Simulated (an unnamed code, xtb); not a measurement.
BH6Si2−: which of two structures lies lower

Structure a: a singlet given by its coordinates. Structure b: `[BH2-]1[SiH2][SiH2]1`, a singlet. Both are isolated ions in the gas phase, relaxed with PBE0-D3(BJ)/def2-SVPD.

a (Å):

```xyz
9

B    -1.8224   -0.0462    1.3259
Si   -0.0688    0.3829    0.7696
Si    0.2370    2.1056   -0.7430
H    -2.7696    0.2027    0.6008
H    -2.0338   -0.7241    2.3181
H     1.1084    0.3644    1.7187
H     1.4069    1.9551   -1.6941
H    -0.9568    2.2419   -1.6530
H     0.4566    3.5042   -0.2015
```

Close contacts (Å): B1–Si2 1.89, Si2–Si3 2.31, B1–H4 1.22, B1–H5 1.22, Si2–H6 1.51, Si3–H7 1.52, Si3–H8 1.51, Si3–H9 1.52.

b (Å):

```yaml
atoms:
  - { symbol: B, position_ang: [1.1284, 1.0283, -0.0185] }
  - { symbol: Si, position_ang: [-0.5878, -0.0374, -0.3179] }
  - { symbol: Si, position_ang: [-0.0276, 1.0185, 1.6650] }
  - { symbol: H, position_ang: [2.1535, 0.3675, 0.0439] }
  - { symbol: H, position_ang: [1.1961, 2.0964, -0.6067] }
  - { symbol: H, position_ang: [0.2413, 0.1598, 2.8737] }
  - { symbol: H, position_ang: [-1.7832, 0.4752, -1.0787] }
  - { symbol: H, position_ang: [-0.6622, -1.5425, -0.3229] }
  - { symbol: H, position_ang: [-0.8811, 2.1758, 2.1155] }
```

Estimate which is lower in electronic energy at CCSD(T)/def2-SVPD + ΔMP2/def2-TZVPPD, and by roughly how much.

The CCSD(T)/def2-SVPD + ΔMP2/def2-TZVPPD calculation puts structure b lower, by 10.5 kJ/mol.

Level by level:

```
                               level               geometry  E(b) − E(a) (kJ/mol)  departure from the last row (kJ/mol)  job, with rough time for the two
               PBE0-D3(BJ)/def2-SVPD  PBE0-D3(BJ)/def2-SVPD                   −28.8                                 −18.2                optimisation, 16 s
                        HF/def2-SVPD  PBE0-D3(BJ)/def2-SVPD                    +9.1                                 +19.7           part of the CCSD(T) run
                       MP2/def2-SVPD  PBE0-D3(BJ)/def2-SVPD                   −19.6                                  −9.1           part of the CCSD(T) run
                   CCSD(T)/def2-SVPD  PBE0-D3(BJ)/def2-SVPD                   −10.7                                  −0.1                      single point
CCSD(T)/def2-SVPD + ΔMP2/def2-TZVPPD  PBE0-D3(BJ)/def2-SVPD                   −10.5                                                      single point, 14 s
```

HF/def2-SVPD puts the two in the other order. The largest departure from CCSD(T)/def2-SVPD + ΔMP2/def2-TZVPPD is that of HF/def2-SVPD, 19.7 kJ/mol. Levels run at GFN2-xTB geometries aren't shown. The last row adds to CCSD(T) the change of the MP2 difference between the two basis sets, here +0.1 kJ/mol.

With harmonic frequencies from PBE0-D3(BJ)/def2-SVPD (ideal gas, rigid rotor, one conformer each, 298.15 K, 1 atm): on the last row, ΔE + ΔZPE = −11.5, ΔH = −12.4, ΔG = −6.3 kJ/mol.

The correlated steps freeze 11 core orbitals. Mirror images aren't counted in ΔG. Codes used: unnamed code; the last row on 2 threads of Intel(R) Xeon(R) 6975P-C (Granite Rapids) on a shared host.
